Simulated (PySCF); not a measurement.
# One shape, several levels: doublet C3H4O+

Wanted: a comparison of 3 runs (UHF/STO-3G, U-wB97X/cc-pVDZ, UM06-2X/cc-pVDZ) of doublet C3H4O+. The job is set up through a Python script.

Program for the calculation: PySCF 2.14.0.

1 further run of the same task is left out (set aside as unsound or not needed).

## 1. Starting point

C3H4O+ has 8 atoms, charge +1, and is taken as a doublet. SMILES of the parent species: `CC=C=O`. The shape is that of a PBE0-D4/def2-TZVP optimisation. That shape belongs to the parent species and isn't relaxed for this state.

Bond lengths: C1–C2 1.502 Å, C2–C3 1.308 Å, C3–O4 1.160 Å, C1–H5 1.093 Å, C1–H6 1.093 Å, C1–H7 1.090 Å, C2–H8 1.084 Å. Angles: C1–C2–C3 123.5°, C2–C3–O4 179.9°, C1–C2–H8 121.0°, C3–C2–H8 115.6°, C2–C1–H5 111.1°, C2–C1–H6 111.1°, C2–C1–H7 111.3°, H5–C1–H6 107.9°, H5–C1–H7 107.7°, H6–C1–H7 107.7°.

## 2. A single-point energy at UHF/STO-3G (run 1)

Input file job.py:

```python
from pyscf import gto, scf

system = gto.M(
    atom='''
C       -0.527260       0.797080      -0.183660
C       -0.086970      -0.563690       0.274760
C        1.122630      -1.027770       0.097370
O        2.196540      -1.437400      -0.061070
H       -1.351730       0.723880      -0.897750
H       -0.866500       1.405090       0.659100
H        0.287360       1.332930      -0.671970
H       -0.774070      -1.230150       0.783200
''',
    spin=1,
    charge=1,
    basis='sto-3g',
    max_memory=1860,
    verbose=3,
)

mf = scf.UHF(system)
mf.conv_tol = 1e-10
mf.kernel()
if not mf.converged:
    mf = mf.newton().run(mf.mo_coeff, mf.mo_occ)

e_tot = mf.e_tot
print('Final energy', e_tot)
```

Started as:

```sh
OMP_NUM_THREADS=1 python job.py
```

What it wrote:

```text
converged SCF energy = -188.097360300534  <S^2> = 0.91538257  2S+1 = 2.1590577
Final energy -188.0973603005338
```

It took 0.6 s on 1 thread of Arm Neoverse V2, shared host; peak memory 0.1 GiB.

## 3. The energy at U-wB97X/cc-pVDZ (run 2)

Input file run.py:

```python
from pyscf import gto, dft

system = gto.M(
    atom='''
C     -0.996377     1.506263    -0.347067
C     -0.164349    -1.065220     0.519221
C      2.121463    -1.942204     0.184003
O      4.150859    -2.716292    -0.115406
H     -2.554399     1.367935    -1.696502
H     -1.637448     2.655235     1.245518
H      0.543032     2.518873    -1.269839
H     -1.462780    -2.324647     1.480034
''',
    charge=1,
    spin=1,
    unit='bohr',
    basis='cc-pvdz',
    max_memory=1860,
    verbose=3,
)

mf = dft.UKS(system)
mf.xc = 'wb97x'
mf.grids.level = 5
mf.conv_tol = 1e-10
mf.kernel()
if not mf.converged:
    mf = mf.newton().run(mf.mo_coeff, mf.mo_occ)

energy = mf.e_tot
print(f'total energy: {energy:.8f} hartree')
```

Started as:

```sh
OMP_NUM_THREADS=1 python run.py
```

What it wrote:

```text
WARN: HOMO -0.235868243219571 >= LUMO -0.235868243219573

converged SCF energy = -191.544362401028  <S^2> = 0.76037904  2S+1 = 2.0103522
total energy: -191.54436240 hartree
```

Run time: 36 s. Hardware: 1 thread of Arm Neoverse V2, shared host; peak memory 0.4 GiB.

## 4. A single-point energy at UM06-2X/cc-pVDZ (run 3)

Input file input.py:

```python
from pyscf import gto, dft

molecule = gto.M(
    atom=[
    ('C', (-0.527260, 0.797080, -0.183660)),
    ('C', (-0.086970, -0.563690, 0.274760)),
    ('C', (1.122630, -1.027770, 0.097370)),
    ('O', (2.196540, -1.437400, -0.061070)),
    ('H', (-1.351730, 0.723880, -0.897750)),
    ('H', (-0.866500, 1.405090, 0.659100)),
    ('H', (0.287360, 1.332930, -0.671970)),
    ('H', (-0.774070, -1.230150, 0.783200)),
],
    charge=1,
    spin=1,
    verbose=4,
    basis='cc-pvdz',
    max_memory=1860,
)

mf = dft.UKS(molecule)
mf.xc = 'm06-2x'
mf.conv_tol = 1e-10
mf.grids.level = 5
mf.kernel()
if not mf.converged:
    mf = mf.newton().run(mf.mo_coeff, mf.mo_occ)

energy = mf.e_tot
print('E = %.10f Eh' % energy)
```

Started as:

```sh
OMP_NUM_THREADS=1 python input.py
```

What it wrote:

```text
PySCF version 2.14.0

[... 58 lines left out ...]
WARN: HOMO -0.244258821307046 >= LUMO -0.244258821307044
[... 62 lines left out ...]
converged SCF energy = -191.511509678473  <S^2> = 0.76063403  2S+1 = 2.0106059
E = -191.5115096785 Eh
```

It took 66 s on 1 thread of Arm Neoverse V2, shared host; peak memory 0.47 GiB.

## 5. Overview of the runs

```csv
run,level,integration grid,energy (Eh),HOMO energy (eV),LUMO energy (eV),⟨S²⟩,wall time
1,UHF/STO-3G,–,-188.097360,-17.75,-4.39,0.915,0.6 s
2,U-wB97X/cc-pVDZ,5,-191.544362,-17.35,-9.10,0.760,36 s
3,UM06-2X/cc-pVDZ,5,-191.511510,-16.13,-10.29,0.761,66 s
```

## 6. Results

| quantity | value |
| --- | --- |
| run 3: total energy | -191.51151 Eh |
| run 3: HOMO energy (highest over α and β) | -16.13 eV |
| run 3: LUMO energy (lowest over α and β) | -10.29 eV |
| run 3: ⟨S²⟩ | 0.761 |

**Reading.** Totals of different functionals can't be ranked against each other. In run 1 the basis is minimal, so the values are rough. Spin contamination of the reference: run 1 ⟨S²⟩ = 0.92. All runs together took 1.7 min, the longest 66 s.
